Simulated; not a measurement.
in.yaml

```yaml
crystal:
  periodic: [false, false, false]
  atoms:
    - {symbol: Ti, position_ang: [0.000000, 0.000000, 0.149900]}
    - {symbol: Cl, position_ang: [0.000000, 0.000000, -2.105000]}
    - {symbol: H, position_ang: [0.000000, 0.000000, 1.955100]}
basis:
  gaussian: {orbitals: def2-SVP, fitting: {mean_field: def2-universal-jkfit}}
total_charge: 1
magnetization: {spin_polarized: false, initial_magnetization: 3}
correlation: {method: sc_nevpt2, electrons: outside_noble_gas, active_space: {window: {electrons: 5, orbitals: 5}, states: [{multiplicity: 4, irrep: Sigma, weights: [1]}]}}
scf: {lower_state_search: off}
```

```sh
$ dft run in.yaml --threads 1 --pin off --events-out ev --progress --plain --max-ram 2393MiB
```

Question: One thing in this input was set wrong on purpose, beside settings that are merely unusual. What is the gravest fault, and what does the program do?

Answer: Irrep not in the group. How the run ends: stopped by an error.
```
these checks for a lower state are left out or cut short: stability, starts, cluster_reference, orbital_swaps, neighbouring_geometries, increment
410 factors; integrals over basis functions are off by at most 3.5e-1 eV
mean field evaluation 1: about -35584.9587 eV, gradient 3.2e1 eV
mean field evaluation 2: about -35559.8161 eV, gradient 7.4e1 eV
mean field evaluation 4: about -35590.4450 eV, gradient 5.8e0 eV
mean field evaluation 8: about -35591.2366 eV, gradient 1.9e0 eV
mean field -35591.82448655 eV, -1307.9754248757 hartree, gradient 1.5e-6 eV, S^2 3.750000; 0 other end points of the search recorded, 0 dependent functions left out
reference -35591.82448655 eV, -1307.9754248757 hartree; 21, 18 occupied and 33, 36 virtual orbitals, 410 factors
Error: the irrep Sigma is not accepted for these orbitals, which take A1, B1, B2, A2, or 1 to 4
```

The calculation behind this (3 atoms in its input) lasted 0.33 s of wall time on one thread of Arm Neoverse V1. The host was shared, so the time is rough. The program was a development build.
